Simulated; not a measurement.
All numbers were calculated with an electronic-structure code.

A structure relaxed at PBE0-D4/def2-TZVP, charge 0, multiplicity 1:

Cartesian coordinates in Å:
```
C 0.0755 0.0114 1.1579
C 0.1067 -0.3746 -0.2947
N -0.6061 0.5027 -1.1289
F 1.4310 -0.5013 -0.6844
F -0.4103 -1.6218 -0.4629
H -0.9556 0.0346 1.5072
H 0.5275 0.9946 1.2950
H 0.6428 -0.7199 1.7321
H -0.5270 0.2199 -2.0977
H -0.2845 1.4545 -1.0236
```

Question: Give its formula and SMILES.

Answer: C2H5F2N, `CC(N)(F)F`.

Question: Summarise the bond lengths by kind.

Answer: 1 × C–C 1.503 Å; 3 × C–H 1.089 to 1.091 Å; 1 × C–N 1.405 Å; 2 × C–F 1.361 to 1.386 Å; 2 × H–N 1.010 to 1.012 Å.

Wall-clock time of a run on this molecule: PBE0-D4/def2-TZVP vibrational analysis, 48 s. It ran on 4 threads of Intel Xeon 6975P-C. Shared host; development build.
